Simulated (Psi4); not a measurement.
# SiO2 (silicon dioxide molecule), step by step, part 3 of 3

Psi4 1.11. Earlier steps stand in the parts before.

## 4. The doublet cation: a geometry optimisation at USVWN-RPA/def2-TZVP (density fitting) (run 3)

Input file o2si.xyz:

```xyz
3
O2Si
O      0.700475     1.234376     0.520789
Si    -0.000344     0.000213    -0.000073
O     -0.700430    -1.234429    -0.520780
```

Input file o2si.py:

```python
import psi4

psi4.set_memory('1600 MB')
psi4.set_num_threads(1)
psi4.set_output_file('run.log', False)

with open('o2si.xyz') as f:
    atoms = ''.join(f.readlines()[2:])
mol = psi4.geometry('1 2\n' + atoms + 'symmetry c1')

psi4.set_options({
    'basis': 'def2-TZVP',
    'reference': 'uks',
})

e_tot = psi4.optimize("svwn")
print(f'svwn energy: {e_tot:.10f} Eh')
print(mol.to_string(dtype='xyz', units='Angstrom'))
for k, v in sorted(psi4.core.scalar_variables().items()):
    print(f'{k:45s} {v:18.10f}')
```

Command:

```
$ python o2si.py
```

run.log:

```text
-----------------------------------------

    			 OPTKING 3.0: for geometry optimizations

    			        with contributions from

    			-----------------------------------------

		 -- Optimization Parameters --
	GEOM_MAXITER                   =              50
	ALG_GEOM_MAXITER               =              50
	PRINT                          =               1
	OPT_TYPE                       =             MIN
	STEP_TYPE                      =             RFO
	PROGRAM                        =            PSI4
	STEEPEST_DESCENT_TYPE          =         OVERLAP
	CONJUGATE_GRADIENT_TYPE        =        FLETCHER
	OPT_COORDINATES                =        INTERNAL
	RFO_FOLLOW_ROOT                =           False
	RFO_ROOT                       =               0
	ACCEPT_SYMMETRY_BREAKING       =           False
	DYNAMIC_LVL                    =               0
	DYNAMIC_LVL_MAX                =               0
	IRC_STEP_SIZE                  =             0.2
	IRC_DIRECTION                  =         FORWARD
	IRC_POINTS                     =              20
	IRC_MODE                       =          NORMAL
	IRC_CONVERGENCE                =            -0.7
	INTRAFRAG_STEP_LIMIT           =             0.5
	INTRAFRAG_STEP_LIMIT_MIN       =           0.001
	INTRAFRAG_STEP_LIMIT_MAX       =             1.0
	INTERFRAG_STEP_LIMIT           =             0.5
	INTERFRAG_STEP_LIMIT_MIN       =           0.001
	INTERFRAG_STEP_LIMIT_MAX       =             1.0
	ENSURE_BT_CONVERGENCE          =           False
	SIMPLE_STEP_SCALING            =           False
	CONSECUTIVE_BACKSTEPS          =               0
	RFO_NORMALIZATION_MAX          =             100
	RSRFO_ALPHA_MAX                =     100000000.0
	PRINT_TRAJECTORY_XYZ_FILE      =           False
	WRITE_TRAJECTORY               =           False
	FROZEN_DISTANCE                =
	FROZEN_BEND                    =
gradient() will perform analytic gradient computation.

   => Loading Basis Set <=

    Name: DEF2-TZVP
    Role: ORBITAL
    Keyword: BASIS

         ---------------------------------------------------------
                                   SCF
                              UKS Reference
                        1 Threads,   1525 MiB Core
         ---------------------------------------------------------

  ==> Geometry <==

    Molecular point group: c1
    Full point group: Cs

    Geometry (in Angstrom), charge = 1, multiplicity = 2:

       Center              X                  Y                   Z               Mass
    ------------   -----------------  -----------------  -----------------  -----------------
         O            0.834577481444     1.260587777095    -0.000000000000    15.994914619570
         SI          -0.000198069602     0.000130485573    -0.000000000000    27.976926534650
         O           -0.834231035162    -1.260816011217     0.000000000000    15.994914619570

  Running in c1 symmetry.

  Rotational constants: A = 5713670.03683  B =      0.23056  C =      0.23056 [cm^-1]
  Rotational constants: A = 171291518454.12466  B =   6912.02183  C =   6912.02155 [MHz]
  Nuclear repulsion =   89.606805187432670

  Charge       = 1
  Multiplicity = 2
  Electrons    = 29
  Nalpha       = 15
  Nbeta        = 14

  ==> Algorithm <==

  SCF Algorithm Type is DF.
  DIIS enabled.
  MOM disabled.
  Fractional occupation disabled.
  Guess Type is SAD.
  Energy threshold   = 1.00e-08
  Density threshold  = 1.00e-08
  Integral threshold = 1.00e-12

  ==> Primary Basis <==

  Basis Set: DEF2-TZVP
    Blend: DEF2-TZVP
    Number of shells: 35
    Number of basis functions: 99
    Number of Cartesian functions: 114
    Spherical Harmonics?: true
    Max angular momentum: 3

  ==> DFT Potential <==

   => LibXC <=

    Version 7.1.2

   => Composite Functional: SVWN <=

    Slater exchange
    Vosko, Wilk & Nusair (VWN5_RPA)

    Deriv               =              1
    GGA                 =          FALSE
    Meta                =          FALSE

    Exchange Hybrid     =          FALSE
    MP2 Hybrid          =          FALSE

   => Exchange Functionals <=

    1.0000         XC_LDA_X

   => Correlation Functionals <=

    1.0000   XC_LDA_C_VWN_RPA

   => LibXC Density Thresholds  <==

    XC_LDA_C_VWN_RPA:  1.00E-15
    XC_LDA_X:  1.00E-15

   => Molecular Quadrature <=

    Radial Scheme          =       TREUTLER
    Pruning Scheme         =           NONE
    Nuclear Scheme         =       TREUTLER

    Blocking Scheme        =         OCTREE
    BS radius alpha        =              1
    Pruning alpha          =              1
    Radial Points          =             75
    Spherical Points       =            302
    Total Points           =          65322
    Total Blocks           =            562
    Max Points             =            256
    Max Functions          =             96
    Weights Tolerance      =       1.00E-15

   => Loading Basis Set <=

    Name: (DEF2-TZVP AUX)
    Role: JKFIT
    Keyword: DF_BASIS_SCF

  ==> Integral Setup <==

  DFHelper Memory: AOs need 0.023 GiB; user supplied 1.081 GiB.
  SCF_SUBTYPE=INCORE selected. In-core MEM_DF algorithm will be used.
  Using in-core AOs.

  ==> MemDFJK: Density-Fitted J/K Matrices <==

    J tasked:                   Yes
    K tasked:                    No
    wK tasked:                   No
    Memory [MiB]:              1106
    Algorithm:                 Core
    Schwarz Cutoff:           1E-12
    Mask sparsity (%):       2.1835
    Fitting Condition:        1E-10

   => Auxiliary Basis Set <=

  Basis Set: (DEF2-TZVP AUX)
    Blend: DEF2-UNIVERSAL-JKFIT
    Number of shells: 88
    Number of basis functions: 282
    Number of Cartesian functions: 341
    Spherical Harmonics?: true
    Max angular momentum: 4

  Cached 100.0% of DFT collocation blocks in 0.037 [GiB].

  Minimum eigenvalue in the overlap matrix is 9.4962793499E-04.
  Reciprocal condition number of the overlap matrix is 2.1583471367E-04.
    Using symmetric orthogonalization.

  ==> Pre-Iterations <==

  SCF Guess: Superposition of Atomic Densities via on-the-fly atomic UHF (no occupation information).

   -------------------------
    Irrep   Nso     Nmo
   -------------------------
     A         99      99
   -------------------------
    Total      99      99
   -------------------------

  ==> Iterations <==

                           Total Energy        Delta E     RMS |[F,P]|

   @DF-UKS iter SAD:  -437.89638123537401   -4.37896e+02   0.00000e+00
   @DF-UKS iter   1:  -437.69905637601033    1.97325e-01   8.18594e-03 ADIIS/DIIS
   @DF-UKS iter   2:  -435.88612958926626    1.81293e+00   2.13812e-02 ADIIS/DIIS
   @DF-UKS iter   3:  -437.93792774057999   -2.05180e+00   1.86943e-03 ADIIS/DIIS
   @DF-UKS iter   4:  -437.94249511070683   -4.56737e-03   1.14867e-03 ADIIS/DIIS
   @DF-UKS iter   5:  -437.94449909948304   -2.00399e-03   8.33329e-04 ADIIS/DIIS
   @DF-UKS iter   6:  -437.93728924895078    7.20985e-03   1.44735e-03 ADIIS/DIIS
   @DF-UKS iter   7:  -437.94592426252620   -8.63501e-03   6.00755e-04 ADIIS/DIIS
   @DF-UKS iter   8:  -437.94589495725990    2.93053e-05   5.94345e-04 ADIIS/DIIS
   @DF-UKS iter   9:  -437.94594511105834   -5.01538e-05   6.00513e-04 ADIIS/DIIS
[... 81 lines of further cycles ...]
   @DF-UKS iter  91:  -437.94513564987773    1.01786e-03   7.80065e-04 ADIIS/DIIS
   @DF-UKS iter  92:  -437.94589319196035   -7.57542e-04   6.21744e-04 ADIIS/DIIS
   @DF-UKS iter  93:  -437.94571607167006    1.77120e-04   6.62316e-04 ADIIS/DIIS
   @DF-UKS iter  94:  -437.94585748899254   -1.41417e-04   6.30336e-04 ADIIS/DIIS
   @DF-UKS iter  95:  -437.94602134247680   -1.63853e-04   5.90897e-04 ADIIS/DIIS
   @DF-UKS iter  96:  -437.94516510286383    8.56240e-04   7.75062e-04 ADIIS/DIIS
   @DF-UKS iter  97:  -437.94525799726813   -9.28944e-05   7.57246e-04 ADIIS/DIIS
   @DF-UKS iter  98:  -437.94514571763858    1.12280e-04   7.78690e-04 ADIIS/DIIS
   @DF-UKS iter  99:  -437.94528646425869   -1.40747e-04   7.51736e-04 ADIIS/DIIS
   @DF-UKS iter 100:  -437.94568644852768   -3.99984e-04   6.68959e-04 ADIIS/DIIS

PsiException: Could not converge SCF iterations in 100 iterations.

  Failed to converge.
```

On the terminal:

```text
Traceback (most recent call last):
  File "o2si.py", line 16, in <module>
    e_tot = psi4.optimize("svwn")
psi4.driver.p4util.exceptions.SCFConvergenceError: Could not converge SCF iterations in 100 iterations.
```

It took 14 s on 1 thread of Intel Xeon 6975P-C (Granite Rapids), shared host; peak memory 0.27 GiB.

The iterations ended before the threshold was met.

## 5. Summary of results

What follows sums up all 3 parts.

| quantity | value |
| --- | --- |
| run 1, SVWN-RPA/def2-TZVP: total energy at the end | -438.42957 Eh |
| run 1, SVWN-RPA/def2-TZVP: dipole moment | 0.00 D |
| run 1, SVWN-RPA/def2-TZVP: HOMO energy | -9.09 eV |
| run 1, SVWN-RPA/def2-TZVP: LUMO energy | -5.17 eV |
| run 1, SVWN-RPA/def2-TZVP: HOMO–LUMO gap | 3.92 eV |
| doublet cation, run 2 | no result (not converged) |
| doublet cation, run 3 | no result (not converged) |

What this shows: The optimisation (run 1, SVWN-RPA/def2-TZVP) took 3 steps and changed the energy by -0.026 eV. 2 of the 3 runs did not end normally.
